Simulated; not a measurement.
Cubic ReO3 was calculated with revPBE (PAW).

Run with plane-wave cutoff 520 eV, 14×14×14 k mesh, Fermi–Dirac smearing 0.05 eV, no spin polarisation, scalar-relativistic PAW data made under PBE.

Cell (relaxed at this level):

```
ReO3
1.0
    3.78869     0.00000     0.00000
    0.00000     3.78869     0.00000
    0.00000     0.00000     3.78869
Re O
1 3
Direct
  0.00000   0.00000   0.00000
  0.50000   0.00000   0.00000
  0.00000   0.50000   0.00000
  0.00000   0.00000   0.50000
```

Q: What does this level give for the bulk modulus B0 and pressure derivative B′ of the bulk modulus?

A: 
- bulk modulus B0 = 233 GPa
- pressure derivative B′ of the bulk modulus = 4.7

The run finds no gap.

Spin–orbit coupling is not included.

Computed values are for the static lattice.

The program is an electronic-structure code.
